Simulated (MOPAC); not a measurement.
# C5H8O (propargylethyl ether) at PM6

What is the adiabatic ionisation energy of C5H8O (propargylethyl ether) at PM6? 

The results are computed with MOPAC 23.2.5.

2 further runs of the same task are left out: 2 set aside as unsound or not needed.

**1. The system as given**

C5H8O: 14 atoms, total charge 0, spin state singlet. SMILES: `C#CCOCC`. All atoms were displaced at random from a relaxed shape. The run starts from this shape.

Bond lengths: C1–C2 1.204 Å, C2–C3 1.477 Å, C3–O4 1.412 Å, O4–C5 1.417 Å, C5–C6 1.496 Å, C1–H7 1.058 Å, C3–H8 1.089 Å, C3–H9 1.088 Å, C5–H10 1.111 Å, C5–H11 1.059 Å, C6–H12 1.108 Å, C6–H13 1.088 Å, C6–H14 1.100 Å. Some angles: C1–C2–C3 179.4°, C2–C3–O4 112.7°, C3–O4–C5 113.5°, O4–C5–C6 106.7°, C2–C1–H7 179.2°, C2–C3–H8 108.7°, C2–C3–H9 108.8°, O4–C3–H8 108.2°, O4–C3–H9 110.4°, O4–C5–H10 108.6°.

**2. A structure relaxation at PM6**

Input file mol.mop:

```
pm6 ef disp cycles=300 gnorm=0.01 bonds mullik aux(precision=9) threads=1
C5H8O, PM6

C     -1.513187    -2.083380     1.529608
C     -0.772734    -1.818395     0.617456
C      0.148296    -1.499086    -0.492359
O      0.040651    -0.158633    -0.922077
C      0.472755     0.781593     0.045991
C      0.349352     2.133325    -0.582073
H     -2.158984    -2.303107     2.337700
H     -0.085454    -2.146152    -1.336689
H      1.167003    -1.714338    -0.175036
H      1.536198     0.574519     0.290756
H     -0.126590     0.696660     0.914461
H      0.685504     2.918623     0.124309
H      0.950858     2.222603    -1.484475
H     -0.700035     2.343416    -0.836297
```

On the command line:

```sh
$ mopac mol.mop
```

mol.out:

```text
MOPAC v23.2.5
PM6 CALCULATION RESULTS
[...]
 *  GNORM      - EXIT WHEN GRADIENT NORM DROPS BELOW 0.010
[...]
           Empirical Formula: C5 H8 O  =    14 atoms
      MOLECULAR POINT GROUP   :   C1
[...]
 CYCLE:     1 TIME:   0.008 TIME LEFT:  2.00D  GRAD.:    85.176 HEAT:  9.034645
[...]
 CYCLE:    75 TIME:   0.004 TIME LEFT:  2.00D  GRAD.:     0.061 HEAT:  5.085253
[...]
     SCF FIELD WAS ACHIEVED
[...]
     *    WARNING - An energy term is incorrect or missing!
     *    FINAL HEAT OF FORMATION     =      5.08525 KCAL/MOL
     *    SUM OF CONTRIBUTIONS TO HoF =     -6.91475 KCAL/MOL
     *                     DIFFERENCE =     12.00000 KCAL/MOL
          TOTAL ENERGY            =      -1011.12067 EV
          ELECTRONIC ENERGY       =      -3879.30399 EV
          CORE-CORE REPULSION     =       2868.18332 EV
          COSMO AREA              =        138.73 SQUARE ANGSTROMS
          COSMO VOLUME            =        124.42 CUBIC ANGSTROMS
          GRADIENT NORM           =          0.06101          =       0.01630 PER ATOM
          IONIZATION POTENTIAL    =         10.012449 EV
          HOMO LUMO ENERGIES (EV) =        -10.012  1.173
          NO. OF FILLED LEVELS    =         17
          MOLECULAR WEIGHT        =         84.1176         POINT GROUP:  C1
[...]
                             CARTESIAN COORDINATES
   1    C       -1.494791507    -2.108445197     1.532398139
   2    C       -0.758031425    -1.842797188     0.617385201
   3    C        0.122891251    -1.522172125    -0.485980344
   4    O        0.025980557    -0.146402925    -0.891807716
   5    C        0.480059394     0.813652955     0.103016610
   6    C        0.369344731     2.147536966    -0.613013174
   7    H       -2.128628760    -2.339631519     2.314740096
   8    H       -0.181418192    -2.047612507    -1.420663793
   9    H        1.179264410    -1.768877078    -0.249202059
  10    H        1.516142664     0.570062379     0.392255939
  11    H       -0.183260090     0.747453413     0.982997448
  12    H        0.650258540     2.979281784     0.040748361
  13    H        1.011627879     2.174967006    -1.503238134
[...]
              NET ATOMIC CHARGES AND DIPOLE CONTRIBUTIONS
  ATOM NO.   TYPE          CHARGE      No. of ELECS.   s-Pop       p-Pop
    1          C          -0.210755        4.2108     1.15100     3.05975
    2          C          -0.116272        4.1163     1.13400     2.98228
    3          C           0.032796        3.9672     1.07747     2.88973
    4          O          -0.449763        6.4498     1.86380     4.58596
    5          C           0.034333        3.9657     1.09670     2.86897
    6          C          -0.493394        4.4934     1.08544     3.40796
    7          H           0.195597        0.8044     0.80440
    8          H           0.162404        0.8376     0.83760
    9          H           0.130851        0.8691     0.86915
   10          H           0.105093        0.8949     0.89491
   11          H           0.115835        0.8842     0.88417
   12          H           0.155955        0.8440     0.84405
[...]
 DIPOLE           X         Y         Z       TOTAL
 POINT-CHG.     1.125    -0.045     1.114     1.584
 HYBRID        -0.177     0.048    -0.019     0.184
 SUM            0.949     0.003     1.096     1.449
[...]
 * JOB ENDED NORMALLY *
[...]
```

Run time: 0.32 s. Hardware: 1 thread of Intel Xeon Platinum 8259CL at 2.50GHz (Skylake/Cascade Lake), shared host.

Step by step:

```tsv
step	energy from the first frame kept (eV)	largest force (eV/Å)
0	0.0000	1.9457
3	-0.1353	1.1789
6	-0.1555	0.3495
9	-0.1607	0.3094
12	-0.1651	0.1333
15	-0.1695	0.0761
18	-0.1705	0.0361
21	-0.1708	0.0242
24	-0.1710	0.0174
27	-0.1711	0.0073
30	-0.1711	0.0017
33	-0.1711	0.0018
36	-0.1711	0.0047
39	-0.1711	0.0021
42	-0.1711	0.0048
45	-0.1711	0.0105
48	-0.1712	0.0051
51	-0.1712	0.0019
54	-0.1712	0.0021
57	-0.1712	0.0120
60	-0.1713	0.0056
63	-0.1713	0.0093
66	-0.1713	0.0013
69	-0.1712	0.0083
72	-0.1713	0.0009
74	-0.1713	0.0014
```

After the run. Bond lengths: C1–C2 1.204 Å, C2–C3 1.448 Å, C3–O4 1.438 Å, O4–C5 1.455 Å, C5–C6 1.518 Å, C1–H7 1.033 Å, C3–H8 1.115 Å, C3–H9 1.110 Å, C5–H10 1.103 Å, C5–H11 1.104 Å, C6–H12 1.095 Å, C6–H13 1.098 Å, C6–H14 1.099 Å. Some angles: C1–C2–C3 179.8°, C2–C3–O4 112.7°, C3–O4–C5 114.7°, O4–C5–C6 103.6°, C2–C1–H7 179.7°, C2–C3–H8 111.6°, C2–C3–H9 111.5°, O4–C3–H8 101.3°, O4–C3–H9 109.7°, O4–C5–H10 109.1°.

**3. The doublet cation: a geometry optimisation at PM6**

Input file run.mop:

```
PM6 DOUBLET UHF GNORM=0.05 CYCLES=300 CHARGE=1 DISP AUX(PRECISION=6) T=10M THREADS=1
C5H8O

C     -1.494792 1    -2.108445 1     1.532398 1
C     -0.758031 1    -1.842797 1     0.617385 1
C      0.122891 1    -1.522172 1    -0.485980 1
O      0.025981 1    -0.146403 1    -0.891808 1
C      0.480059 1     0.813653 1     0.103017 1
C      0.369345 1     2.147537 1    -0.613013 1
H     -2.128629 1    -2.339632 1     2.314740 1
H     -0.181418 1    -2.047613 1    -1.420664 1
H      1.179264 1    -1.768877 1    -0.249202 1
H      1.516143 1     0.570062 1     0.392256 1
H     -0.183260 1     0.747453 1     0.982997 1
H      0.650259 1     2.979282 1     0.040748 1
H      1.011628 1     2.174967 1    -1.503238 1
H     -0.657826 1     2.318579 1    -0.964964 1
```

On the command line:

```sh
$ mopac run.mop
```

run.out, cut to the lines that bear on the results:

```text
MOPAC v23.2.5
PM6 CALCULATION RESULTS
[...]
 *  GNORM      - EXIT WHEN GRADIENT NORM DROPS BELOW 0.050
[...]
           Empirical Formula: C5 H8 O  =    14 atoms
      MOLECULAR POINT GROUP   :   C1
[...]
 CYCLE:     1 TIME:   0.023 TIME LEFT: 10.00M  GRAD.:    61.397 HEAT:  219.2388
[...]
 CYCLE:   161 TIME:   0.004 TIME LEFT:  9.98M  GRAD.:     0.047 HEAT:  212.5288
[...]
     SCF FIELD WAS ACHIEVED
[...]
     *    WARNING - An energy term is incorrect or missing!
     *    FINAL HEAT OF FORMATION     =    212.52877 KCAL/MOL
     *    SUM OF CONTRIBUTIONS TO HoF =    200.52877 KCAL/MOL
     *                     DIFFERENCE =     12.00000 KCAL/MOL
          TOTAL ENERGY            =      -1002.12507 EV
          ELECTRONIC ENERGY       =      -3873.00183 EV
          CORE-CORE REPULSION     =       2870.87676 EV
          COSMO AREA              =        137.21 SQUARE ANGSTROMS
          COSMO VOLUME            =        123.38 CUBIC ANGSTROMS
          GRADIENT NORM           =          0.04717          =       0.01261 PER ATOM
          IONIZATION POTENTIAL    =         15.863789 EV
          ALPHA SOMO LUMO (EV)    =        -15.864 -5.419
          BETA  SOMO LUMO (EV)    =        -15.947 -8.153
          NO. OF ALPHA ELECTRONS  =         17
[...]
                             CARTESIAN COORDINATES
[...]
              NET ATOMIC CHARGES AND DIPOLE CONTRIBUTIONS
  ATOM NO.   TYPE          CHARGE      No. of ELECS.   s-Pop       p-Pop
    1          C           0.068144        3.9319     1.17128     2.76057
    2          C          -0.297501        4.2975     1.09392     3.20358
    3          C          -0.059577        4.0596     1.10585     2.95373
    4          O           0.130402        5.8696     1.88628     3.98332
    5          C          -0.084721        4.0847     1.13354     2.95118
    6          C          -0.512160        4.5122     1.08687     3.42529
    7          H           0.223625        0.7764     0.77638
    8          H           0.248922        0.7511     0.75108
    9          H           0.248455        0.7515     0.75155
   10          H           0.210993        0.7890     0.78901
   11          H           0.209039        0.7910     0.79096
   12          H           0.215464        0.7845     0.78454
[...]
                    (S**2)  =    0.771036
[...]
 * JOB ENDED NORMALLY *
[...]
```

Wall time 1.3 s (1 thread of Intel Xeon Platinum 8259CL at 2.50GHz (Skylake/Cascade Lake), shared host).

Steps, from the record of the run:

```tsv
step	energy from the first frame kept (eV)	largest force (eV/Å)
0	0.0000	1.5518
7	-0.0892	0.2121
14	-0.1155	0.2489
21	-0.2222	0.4939
28	-0.2735	0.0832
35	-0.2754	0.0203
42	-0.2767	0.0420
49	-0.2777	0.0159
56	-0.2806	0.0388
63	-0.2848	0.0719
70	-0.2869	0.0306
77	-0.2880	0.0238
84	-0.2882	0.0239
91	-0.2888	0.0110
98	-0.2899	0.0439
105	-0.2906	0.0298
112	-0.2908	0.0299
119	-0.2909	0.0086
126	-0.2909	0.0370
133	-0.2909	0.0199
140	-0.2909	0.0052
147	-0.2909	0.0200
154	-0.2910	0.0038
160	-0.2910	0.0008
```

After the run. Bond lengths: C1–C2 1.208 Å, C2–C3 1.422 Å, C3–O4 1.431 Å, O4–C5 1.451 Å, C5–C6 1.501 Å, C1–H7 1.047 Å, C3–H8 1.139 Å, C3–H9 1.138 Å, C5–H10 1.121 Å, C5–H11 1.119 Å, C6–H12 1.109 Å, C6–H13 1.103 Å, C6–H14 1.103 Å. Some angles: C1–C2–C3 176.0°, C2–C3–O4 118.2°, C3–O4–C5 118.6°, O4–C5–C6 104.7°, C2–C1–H7 179.5°, C2–C3–H8 114.2°, C2–C3–H9 114.2°, O4–C3–H8 101.8°, O4–C3–H9 101.9°, O4–C5–H10 107.4°.

**4. Outcome**

Level: PM6.

```
                                                               quantity           value
                                    run 1, PM6: total energy at the end    -37.15800 Eh
                                              run 1, PM6: dipole moment          1.45 D
                                                run 1, PM6: HOMO energy       -10.01 eV
                                                run 1, PM6: LUMO energy         1.17 eV
                                              run 1, PM6: HOMO–LUMO gap        11.19 eV
                                          run 1, PM6: heat of formation    5.1 kcal/mol
                                doublet cation: total energy at the end    -36.82742 Eh
                             doublet cation: HOMO energy (over α and β)       -15.86 eV
                             doublet cation: LUMO energy (over α and β)        -8.15 eV
                                      doublet cation: heat of formation  212.5 kcal/mol
                                                   doublet cation: ⟨S²⟩           0.771
adiabatic ionisation energy (to the doublet cation, no zero-point term)        8.996 eV
```

The adiabatic ionisation energy (to the doublet cation, no zero-point term) is 9.00 eV (868 kJ/mol). The optimisation (run 1, PM6) took 74 steps and changed the energy by -0.171 eV. Mulliken charges (run 1, PM6) run from -0.63 on C6 to +0.25 on H7. The optimisation (doublet cation) took 160 steps and changed the energy by -0.291 eV.
